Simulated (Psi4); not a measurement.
**CH3N (methanimine), run twice**

Aim: the energy of CH3N (methanimine) at SCS-OMP2/6-31G (DKH2).

Program for the calculation: Psi4 1.11.

2 further runs of the same task are left out: 2 set aside as unsound or not needed.

**1. The system as given**

CH3N has 5 atoms, charge 0, and is taken as a singlet. SMILES: `C=N`. Geometry: relaxed at PBE0-D4/def2-TZVP.

Bond lengths: C1–N2 1.261 Å, C1–H3 1.096 Å, C1–H4 1.092 Å, N2–H5 1.021 Å. Angles: C1–N2–H5 111.0°, N2–C1–H3 124.9°, N2–C1–H4 118.8°, H3–C1–H4 116.3°.

**2. First attempt**

The input, job.inp:

```
memory 1.6 GB

molecule mol {
  0 1
  C
  N 1 r2
  H 1 r3 2 a3
  H 1 r4 3 a4 2 d4
  H 2 r5 1 a5 4 d5

  r2 = 1.26057
  r3 = 1.096289
  a3 = 124.89042
  r4 = 1.091746
  a4 = 116.2758
  d4 = 179.9989
  r5 = 1.020748
  a5 = 110.97286
  d5 = 179.99943
  symmetry td
}

set {
  basis 6-31G
  scf_type direct
  mp2_type conv
  relativistic dkh
  dkh_order 2
}

energy('scs-omp2')
```

Run with:

```console
psi4 -i job.inp -o job.out -n 1
```

job.out:

```text
Psi4 1.11 release

RuntimeError:
Fatal Error: PointGroup: Unknown point group name provided.

Printing out the relevant lines from the Psithon --> Python processed input file:
    from psi4.driver.wrapper_database import database, db, DB_RGT, DB_RXN
    from psi4.driver.wrapper_autofrag import auto_fragments
    psi4_io = core.IOManager.shared_object()
    core.set_memory_bytes(1600000000)

--> mol = geometry("""
      0 1
      C
      N 1 r2
      H 1 r3 2 a3
      H 1 r4 3 a4 2 d4

!----------------------------------------------------------------------------------!
!                                                                                  !
! Fatal Error: PointGroup: Unknown point group name provided.                      !
!                                                                                  !
!----------------------------------------------------------------------------------!

    Psi4 run time: 0:00:00.00
```

Wall time 1 s (1 thread of Intel Xeon Platinum 8488C (Sapphire Rapids), shared host); peak memory 0.13 GiB.

**3. Reading the log**

The program stopped with an error.

The log says `Fatal Error: PointGroup: Unknown point group name provided.`. What is wrong: the input holds a word that the program doesn't know. To mend it: symmetry c1 in place of td.

**4. The mended input**

The input, job.inp:

```
memory 1.6 GB

molecule {
  0 1
  C
  N 1 R2
  H 1 R3 2 A3
  H 1 R4 3 A4 2 D4
  H 2 R5 1 A5 4 D5

  R2 = 1.26057
  R3 = 1.096289
  A3 = 124.89042
  R4 = 1.091746
  A4 = 116.2758
  D4 = 179.9989
  R5 = 1.020748
  A5 = 110.97286
  D5 = 179.99943
  symmetry c1
}

set basis 6-31G
set scf_type direct
set mp2_type conv
set relativistic dkh
set dkh_order 2

E, wfn = energy("scs-omp2", return_wfn=True)
```

Run with:

```console
psi4 -i job.inp -o job.out -n 1
```

job.out:

```text
[...]
  Running in c1 symmetry.
[...]
  Nuclear repulsion =   33.051912446804280
[...]
  Multiplicity = 1
[...]
  Nalpha       = 8
  Nbeta        = 8
[...]
    Number of basis functions: 24
[...]
   @DF-RHF iter   1:   -93.96486431975354   -5.86578e-01   1.34058e-02 DIIS/ADIIS
[...]
   @RHF iter  16:   -94.02152694762020   -1.09424e-12   6.28254e-09 DIIS
[...]
    Orbital Energies [Eh]
    ---------------------
    Doubly Occupied:
       1A    -15.588608     2A    -11.295784     3A     -1.233754
       4A     -0.845964     5A     -0.690369     6A     -0.604994
       7A     -0.451661     8A     -0.418503
[...]
  @RHF Final Energy:   -94.02152694762020
   => Energetics <=
    Nuclear Repulsion Energy =             33.0519124468042804
    One-Electron Energy =                -191.8876028614476468
    Two-Electron Energy =                  64.8141634670231497
    Total Energy =                        -94.0215269476202025
[...]
 Multipole Moments:
 ------------------------------------------------------------------------------------
     Multipole            Electronic (a.u.)      Nuclear  (a.u.)        Total (a.u.)
 ------------------------------------------------------------------------------------
 L = 1.  Multiply by 2.5417464519 to convert [e a0] to [Debye]
 Dipole X            :          0.0000051            0.0000079            0.0000130
 Dipole Y            :         -0.0423274            0.7525340            0.7102066
 Dipole Z            :          0.6248881           -1.3154888           -0.6906008
 Magnitude           :                                                    0.9906174
[...]
	SCS-MP2 Total Energy (a.u.)        :   -94.22692091993090
	SOS-MP2 Total Energy (a.u.)        :   -94.22742473829612
[...]
	MP2 Total Energy (a.u.)            :   -94.22863825761868
[...]
	SCS-OMP2 Total Energy (a.u.)       :   -94.22935968535195
	SOS-OMP2 Total Energy (a.u.)       :   -94.21348449169547
[...]
	OMP2 Total Energy (a.u.)           :   -94.22863787228005
[...]
```

Wall time 4.2 s (1 thread of Intel Xeon Platinum 8488C (Sapphire Rapids), shared host); peak memory 0.19 GiB.

**5. Results**

At SCS-OMP2/6-31G (DKH2):

```
                             quantity         value
                         total energy  -94.22936 Eh
  HOMO energy (Hartree–Fock orbitals)     -11.39 eV
  LUMO energy (Hartree–Fock orbitals)       4.27 eV
HOMO–LUMO gap (Hartree–Fock orbitals)      15.66 eV
                   correlation energy    -207.8 mEh
```
